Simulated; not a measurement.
The input, for the program:

```yaml
crystal:
  periodic: [false, false, false]
  atoms:
    - {symbol: S, position_ang: [0.000000, -0.047540, 0.000000]}
    - {symbol: H, position_ang: [0.000000, 0.756176, -0.836630]}
    - {symbol: H, position_ang: [0.000000, 0.756173, 0.836633]}
basis:
  gaussian: {orbitals: cc-pVDZ}
correlation: {method: sc_nevpt2, electrons: outside_noble_gas, active_space: {window: {electrons: 2, orbitals: 2}}}
```

```sh
$ dft run in.yaml --threads 1 --pin off --events-out ev --progress --plain --max-ram 2393MiB
```

The program prints:

```
278 factors; integrals over basis functions are off by at most 1.1e-3 eV
mean field evaluation 1: about -10847.1909 eV, gradient 1.1e1 eV
mean field evaluation 2: about -10847.1931 eV, gradient 1.1e1 eV
mean field evaluation 4: about -10847.7191 eV, gradient 1.0e0 eV
mean field evaluation 8: about -10847.7248 eV, gradient 2.5e-6 eV
mean field -10847.72476556 eV, -398.6465322823 hartree, gradient 1.2e-6 eV, S^2 0.000000; 0 other end points of the search recorded, 0 dependent functions left out
reference -10847.72476556 eV, -398.6465322823 hartree; 9, 9 occupied and 19, 19 virtual orbitals, 278 factors
state -10848.04314229 eV, -398.6582324114 hartree
state -10848.04314229 eV, -398.6582324114 hartree; corrected -10851.52599792 eV, -398.7862249951 hartree
state -10847.97044029 eV, -398.6555606624 hartree
state -10847.97044029 eV, -398.6555606624 hartree; corrected -10851.59429466 eV, -398.7887348540 hartree
state -10847.97044029 eV, -398.6555606624 hartree; corrected -10851.59429466 eV, -398.7887348540 hartree
the orbitals are reached from a further start. From the first start the search ends at -10848.04312862 eV, -398.6582319092 hartree
WARN: the results are in doubt because another end's mean lies 0.073 eV lower, and its corrected mean 0.068 eV higher
Total energy: -10851.59429466 eV, -398.7887348540 hartree
In doubt: another end's mean lies 0.073 eV lower, and its corrected mean 0.068 eV higher
```

Natural occupations: 1.9863 0.0137.

Ran on 1 thread of Arm Neoverse V1, shared host: 0.33 s wall, 0.06 GiB peak host memory.
